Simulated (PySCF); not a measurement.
# BCCD(T)/STO-3G run of SiH3Cl (SiClH3)

What is the energy change on altering one bond length of SiH3Cl (SiClH3) at BCCD(T)/STO-3G? 

The calculation is run with PySCF 2.14.0.

10 further runs of the same task are left out: 1 that didn't finish, 9 set aside as unsound or not needed.

## 1. The system as given

SiH3Cl: 5 atoms, total charge 0, spin state singlet. SMILES: `[H][Si]([H])([H])Cl`. The coordinates come from a GFN2-xTB relaxation.

Bond lengths: Si1–Cl2 2.010 Å, Si1–H3 1.458 Å, Si1–H4 1.458 Å, Si1–H5 1.458 Å. Angles: Cl2–Si1–H3 108.3°, Cl2–Si1–H4 108.2°, Cl2–Si1–H5 108.0°, H3–Si1–H4 110.8°, H3–Si1–H5 110.8°, H4–Si1–H5 110.7°.

## 2. A single-point energy at BCCD(T)/STO-3G

The input, run.py:

```python
from pyscf import gto, cc
from pyscf.cc.bccd import bccd_kernel_

mol = gto.M(
    atom='''
Si     0.000290     0.001940    -0.129410
Cl     0.010690    -0.020840     1.880630
H      1.382330     0.011210    -0.594910
H     -0.700750     1.203700    -0.566480
H     -0.692550    -1.196020    -0.589840
''',
    basis='sto-3g',
    verbose=3,
    max_memory=1860,
    spin=0,
)

mf = mol.RHF()
mf.conv_tol = 1e-10
mf.kernel()
if not mf.converged:
    mf = mf.newton().run(mf.mo_coeff, mf.mo_occ)

mycc = cc.CCSD(mf, frozen=10).run()
mycc = bccd_kernel_(mycc, diis=True)
e_t = mycc.ccsd_t()
e_final = mycc.e_tot + e_t
print('E = %.10f Eh' % e_final)
```

Run with:

```
$ OMP_NUM_THREADS=1 python run.py
```

Log:

```text
converged SCF energy = -741.97294126895
E(CCSD) = -742.0362316586455  E_corr = -0.06329038969574619
BCCD loop starts.

******** <class 'pyscf.cc.ccsd.CCSD'> ********
CC2 = 0
CCSD nocc = 7, nmo = 11
frozen orbitals 10
max_cycle = 50
direct = 0
conv_tol = 1e-07
conv_tol_normt = 1e-05
diis_space = 6
diis_start_cycle = 0
diis_start_energy_diff = 1e+09
Init E_corr(CCSD) = -0.063189827477934
cycle = 1  E_corr(CCSD) = -0.0640097732304398  dE = -0.000819945753  norm(t1,t2) = 0.0155957
cycle = 2  E_corr(CCSD) = -0.0638111476412416  dE = 0.000198625589  norm(t1,t2) = 0.00260762
cycle = 3  E_corr(CCSD) = -0.0637525659735242  dE = 5.85816677e-05  norm(t1,t2) = 0.000898452
cycle = 4  E_corr(CCSD) = -0.0637340265544815  dE = 1.8539419e-05  norm(t1,t2) = 0.000173328
cycle = 5  E_corr(CCSD) = -0.0637314455760283  dE = 2.58097845e-06  norm(t1,t2) = 3.95914e-05
cycle = 6  E_corr(CCSD) = -0.0637312869099071  dE = 1.58666121e-07  norm(t1,t2) = 7.88107e-06
cycle = 7  E_corr(CCSD) = -0.0637313030493268  dE = -1.61394196e-08  norm(t1,t2) = 2.45583e-06
CCSD converged
E(CCSD) = -742.036171503219  E_corr = -0.0637313030493268
BCC iter:    0  E:    -742.036171503219  dE:    6.016e-05  |t1|:    1.942e-03

******** <class 'pyscf.cc.ccsd.CCSD'> ********
CC2 = 0
CCSD nocc = 7, nmo = 11
frozen orbitals 10
max_cycle = 50
direct = 0
conv_tol = 1e-07
conv_tol_normt = 1e-05
diis_space = 6
diis_start_cycle = 0
diis_start_energy_diff = 1e+09
Init E_corr(CCSD) = -0.0636836924976384
cycle = 1  E_corr(CCSD) = -0.0636097937432985  dE = 7.38987543e-05  norm(t1,t2) = 0.00165649
cycle = 2  E_corr(CCSD) = -0.0636290072875139  dE = -1.92135442e-05  norm(t1,t2) = 0.000278146
cycle = 3  E_corr(CCSD) = -0.0636360443995228  dE = -7.03711201e-06  norm(t1,t2) = 8.29698e-05
cycle = 4  E_corr(CCSD) = -0.0636380211350363  dE = -1.97673551e-06  norm(t1,t2) = 1.56621e-05
cycle = 5  E_corr(CCSD) = -0.0636384490245145  dE = -4.27889478e-07  norm(t1,t2) = 4.31788e-06
cycle = 6  E_corr(CCSD) = -0.0636384622755048  dE = -1.32509903e-08  norm(t1,t2) = 7.15729e-07
CCSD converged
E(CCSD) = -742.0361774492472  E_corr = -0.06363846227550476
BCC iter:    1  E:    -742.036177449247  dE:   -5.946e-06  |t1|:    4.388e-05

******** <class 'pyscf.cc.ccsd.CCSD'> ********
CC2 = 0
CCSD nocc = 7, nmo = 11
frozen orbitals 10
max_cycle = 50
direct = 0
conv_tol = 1e-07
conv_tol_normt = 1e-05
diis_space = 6
diis_start_cycle = 0
diis_start_energy_diff = 1e+09
Init E_corr(CCSD) = -0.0636389248123918
cycle = 1  E_corr(CCSD) = -0.0636398107524313  dE = -8.8594004e-07  norm(t1,t2) = 3.68021e-05
cycle = 2  E_corr(CCSD) = -0.0636396550984991  dE = 1.55653932e-07  norm(t1,t2) = 7.0336e-06
cycle = 3  E_corr(CCSD) = -0.0636395383979733  dE = 1.16700526e-07  norm(t1,t2) = 1.65487e-06
cycle = 4  E_corr(CCSD) = -0.0636395053178003  dE = 3.3080173e-08  norm(t1,t2) = 2.07581e-07
CCSD converged
E(CCSD) = -742.0361773835243  E_corr = -0.0636395053178003
BCC iter:    2  E:    -742.036177383524  dE:    6.572e-08  |t1|:    1.769e-06
CCSD(T) correction = -0.000588353702318817
E = -742.0367657372 Eh
```

It took 1.1 s on 1 thread of Arm Neoverse V1, shared host; peak memory 0.12 GiB.

## 3. The distorted shape

The input, job.py:

```python
from pyscf import gto, cc
from pyscf.cc.bccd import bccd_kernel_

molecule = gto.M(
    atom='''
Si     2.385129    -4.084110     1.242140
Cl     2.404782    -4.127158     5.040565
H      4.996806    -4.066592     0.362472
H     -1.324226     2.274663    -1.070492
H      1.075851    -6.347926     0.372053
''',
    spin=0,
    basis='sto-3g',
    verbose=3,
    max_memory=1860,
    charge=0,
    unit='bohr',
)

mf = molecule.RHF()
mf.conv_tol = 1e-10
mf.kernel()
if not mf.converged:
    mf = mf.newton().run(mf.mo_coeff, mf.mo_occ)

mycc = cc.CCSD(mf, frozen=10).run()
mycc = bccd_kernel_(mycc, diis=True)
e_t = mycc.ccsd_t()
etot = mycc.e_tot + e_t
print(f'total energy: {etot:.8f} hartree')
```

Run with:

```
$ OMP_NUM_THREADS=1 python job.py
```

Log:

```text
converged SCF energy = -741.58065619412
E(CCSD) = -741.8504940933466  E_corr = -0.269837899226691
BCCD loop starts.

******** <class 'pyscf.cc.ccsd.CCSD'> ********
CC2 = 0
CCSD nocc = 7, nmo = 11
frozen orbitals 10
max_cycle = 50
direct = 0
conv_tol = 1e-07
conv_tol_normt = 1e-05
diis_space = 6
diis_start_cycle = 0
diis_start_energy_diff = 1e+09
Init E_corr(CCSD) = -0.261480506144195
cycle = 1  E_corr(CCSD) = -0.270188452458975  dE = -0.00870794631  norm(t1,t2) = 0.497899
cycle = 2  E_corr(CCSD) = -0.0507368020546633  dE = 0.21945165  norm(t1,t2) = 1.11871
cycle = 3  E_corr(CCSD) = -0.192451947002333  dE = -0.141715145  norm(t1,t2) = 1.44043
cycle = 4  E_corr(CCSD) = -0.23518636161753  dE = -0.0427344146  norm(t1,t2) = 0.576899
cycle = 5  E_corr(CCSD) = -0.252233406258606  dE = -0.0170470446  norm(t1,t2) = 0.345663
cycle = 6  E_corr(CCSD) = -0.275391925563637  dE = -0.0231585193  norm(t1,t2) = 0.22022
cycle = 7  E_corr(CCSD) = -0.276574867572003  dE = -0.00118294201  norm(t1,t2) = 0.0316296
cycle = 8  E_corr(CCSD) = -0.278371555011816  dE = -0.00179668744  norm(t1,t2) = 0.0177166
cycle = 9  E_corr(CCSD) = -0.278359798540647  dE = 1.17564712e-05  norm(t1,t2) = 0.000457748
cycle = 10  E_corr(CCSD) = -0.278376522741889  dE = -1.67242012e-05  norm(t1,t2) = 0.000341619
cycle = 11  E_corr(CCSD) = -0.278403588651205  dE = -2.70659093e-05  norm(t1,t2) = 0.000209059
cycle = 12  E_corr(CCSD) = -0.278402490043019  dE = 1.09860819e-06  norm(t1,t2) = 1.39699e-05
cycle = 13  E_corr(CCSD) = -0.27840234681212  dE = 1.432309e-07  norm(t1,t2) = 3.75407e-06
cycle = 14  E_corr(CCSD) = -0.278402375060058  dE = -2.82479385e-08  norm(t1,t2) = 1.9803e-06
CCSD converged
E(CCSD) = -741.8508006649961  E_corr = -0.278402375060058
BCC iter:    0  E:    -741.850800664996  dE:   -3.066e-04  |t1|:    7.631e-02

******** <class 'pyscf.cc.ccsd.CCSD'> ********
CC2 = 0
CCSD nocc = 7, nmo = 11
frozen orbitals 10
max_cycle = 50
direct = 0
conv_tol = 1e-07
conv_tol_normt = 1e-05
diis_space = 6
diis_start_cycle = 0
diis_start_energy_diff = 1e+09
Init E_corr(CCSD) = -0.275642778595606
cycle = 1  E_corr(CCSD) = -0.250750233659552  dE = 0.0248925449  norm(t1,t2) = 0.266251
cycle = 2  E_corr(CCSD) = -0.258790528382361  dE = -0.00804029472  norm(t1,t2) = 0.55462
cycle = 3  E_corr(CCSD) = -0.253244483544589  dE = 0.00554604484  norm(t1,t2) = 1.17182
cycle = 4  E_corr(CCSD) = -0.263956390341216  dE = -0.0107119068  norm(t1,t2) = 0.131077
cycle = 5  E_corr(CCSD) = -0.266872653489995  dE = -0.00291626315  norm(t1,t2) = 0.0635193
cycle = 6  E_corr(CCSD) = -0.269885787371422  dE = -0.00301313388  norm(t1,t2) = 0.0448322
cycle = 7  E_corr(CCSD) = -0.271989614313496  dE = -0.00210382694  norm(t1,t2) = 0.025322
cycle = 8  E_corr(CCSD) = -0.273777310616348  dE = -0.0017876963  norm(t1,t2) = 0.0115757
cycle = 9  E_corr(CCSD) = -0.273738300120763  dE = 3.90104956e-05  norm(t1,t2) = 0.000227219
cycle = 10  E_corr(CCSD) = -0.273742997291588  dE = -4.69717082e-06  norm(t1,t2) = 3.90923e-05
cycle = 11  E_corr(CCSD) = -0.273744506182373  dE = -1.50889078e-06  norm(t1,t2) = 1.11241e-05
cycle = 12  E_corr(CCSD) = -0.27374470311496  dE = -1.96932587e-07  norm(t1,t2) = 7.0278e-06
cycle = 13  E_corr(CCSD) = -0.273744850696188  dE = -1.47581227e-07  norm(t1,t2) = 1.49706e-06
cycle = 14  E_corr(CCSD) = -0.273744850799849  dE = -1.03660747e-10  norm(t1,t2) = 5.18184e-07
CCSD converged
E(CCSD) = -741.8508040083281  E_corr = -0.2737448507998485
BCC iter:    1  E:    -741.850804008328  dE:   -3.343e-06  |t1|:    8.280e-03

******** <class 'pyscf.cc.ccsd.CCSD'> ********
CC2 = 0
CCSD nocc = 7, nmo = 11
frozen orbitals 10
max_cycle = 50
direct = 0
conv_tol = 1e-07
conv_tol_normt = 1e-05
diis_space = 6
diis_start_cycle = 0
diis_start_energy_diff = 1e+09
Init E_corr(CCSD) = -0.273752978475834
cycle = 1  E_corr(CCSD) = -0.275211432490086  dE = -0.00145845401  norm(t1,t2) = 0.0257667
cycle = 2  E_corr(CCSD) = -0.270697794009199  dE = 0.00451363848  norm(t1,t2) = 0.0564408
cycle = 3  E_corr(CCSD) = -0.273933278394006  dE = -0.00323548438  norm(t1,t2) = 0.123199
cycle = 4  E_corr(CCSD) = -0.273968039576727  dE = -3.47611827e-05  norm(t1,t2) = 0.00112372
cycle = 5  E_corr(CCSD) = -0.274075606227391  dE = -0.000107566651  norm(t1,t2) = 0.000899153
cycle = 6  E_corr(CCSD) = -0.274103361638341  dE = -2.7755411e-05  norm(t1,t2) = 0.000150482
cycle = 7  E_corr(CCSD) = -0.274100680607512  dE = 2.68103083e-06  norm(t1,t2) = 4.03625e-05
cycle = 8  E_corr(CCSD) = -0.274097490929152  dE = 3.18967836e-06  norm(t1,t2) = 2.18358e-05
cycle = 9  E_corr(CCSD) = -0.274097397276001  dE = 9.36531501e-08  norm(t1,t2) = 9.89805e-07
CCSD converged
E(CCSD) = -741.8508072978694  E_corr = -0.2740973972760015
BCC iter:    2  E:    -741.850807297869  dE:   -3.290e-06  |t1|:    6.664e-05

******** <class 'pyscf.cc.ccsd.CCSD'> ********
CC2 = 0
CCSD nocc = 7, nmo = 11
frozen orbitals 10
max_cycle = 50
direct = 0
conv_tol = 1e-07
conv_tol_normt = 1e-05
diis_space = 6
diis_start_cycle = 0
diis_start_energy_diff = 1e+09
Init E_corr(CCSD) = -0.274098726744526
cycle = 1  E_corr(CCSD) = -0.274103505289374  dE = -4.77854485e-06  norm(t1,t2) = 7.64711e-05
cycle = 2  E_corr(CCSD) = -0.274097130105878  dE = 6.3751835e-06  norm(t1,t2) = 4.28127e-05
cycle = 3  E_corr(CCSD) = -0.274100143699473  dE = -3.01359359e-06  norm(t1,t2) = 6.82667e-05
cycle = 4  E_corr(CCSD) = -0.274100495624214  dE = -3.51924741e-07  norm(t1,t2) = 1.51187e-05
cycle = 5  E_corr(CCSD) = -0.274100455266744  dE = 4.03574698e-08  norm(t1,t2) = 1.54506e-06
CCSD converged
E(CCSD) = -741.850807689508  E_corr = -0.2741004552667443
BCC iter:    3  E:    -741.850807689508  dE:   -3.916e-07  |t1|:    5.296e-06
CCSD(T) correction = -0.00857201972169709
total energy: -741.85937971 hartree
```

Run time: 1.6 s. Hardware: 1 thread of Arm Neoverse V1, shared host; peak memory 0.12 GiB.

## 4. Results

At BCCD(T)/STO-3G, 10 core orbitals frozen:

| quantity | value |
| --- | --- |
| first shape: total energy | -742.03677 Eh |
| first shape: correlation energy (10 core orbitals frozen) | -63.8 mEh |
| first shape: (T) correction | -0.59 mEh |
| distorted shape: total energy | -741.85938 Eh |
| distorted shape: correlation energy (10 core orbitals frozen) | -278.7 mEh |
| distorted shape: (T) correction | -8.57 mEh |
| energy change with the Si1–H4 bond stretched from 1.458 to 4.083 Å | 4.827 eV |

In words: With the Si1–H4 bond stretched from 1.458 to 4.083 Å the energy rises by 4.83 eV (111 kcal/mol). The first shape isn't relaxed at this level, so the change isn't measured from a minimum. A restricted reference can't describe the breaking bond well at this length. The minimal basis adds a large error of its own. The triples (first shape) make up 0.9 % of the correlation energy. The triples (distorted shape) make up 3.1 % of the correlation energy.
